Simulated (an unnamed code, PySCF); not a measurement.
This PySCF input computes a PBE0/def2-TZVPD energy:

```python
from pyscf import gto, scf, dft

mol = gto.M(
    atom='''
    N    -0.02699966    0.15274597   -1.17841921
    N     0.06098592   -0.33245251   -0.09505232
    O    -0.02973799    0.15724322    1.11428760
    ''',
    basis='def2-tzvpd',
    charge=-1,
    spin=1,
    verbose=4,
)

mf = dft.UKS(mol, xc='pbe0').density_fit(auxbasis='def2-universal-jkfit')
mf.grids.level = 3
mf.conv_tol = 1e-9
mf.max_cycle = 100
mf.max_memory = 1500
mf.kernel()
if not mf.converged:
    mf = mf.newton()
    mf.kernel(mf.make_rdm1())
for _ in range(2):
    mo, _, stable, _ = mf.stability(return_status=True)
    if stable:
        break
    mf.kernel(mf.make_rdm1(mo, mf.mo_occ))
mf.analyze()
```

Problem. Write an input for the same energy in the unnamed code and say what it gives.

Solution. 
Unnamed-code input:
```yaml
crystal:
  periodic: [false, false, false]
  atoms:
    - {symbol: N, position_ang: [-0.02699966, 0.15274597, -1.17841921]}
    - {symbol: N, position_ang: [0.06098592, -0.33245251, -0.09505232]}
    - {symbol: O, position_ang: [-0.02973799, 0.15724322, 1.11428760]}
basis:
  gaussian:
    orbitals: def2-TZVPD
hamiltonian:
  xc: {name: PBE0}
total_charge: -1
magnetization: {spin_polarized: true, initial_magnetization: 1}
output: {forces: true}
```
It gives -184.53619 Eh, and PySCF -184.53620 Eh, a difference of 0.01 mEh.
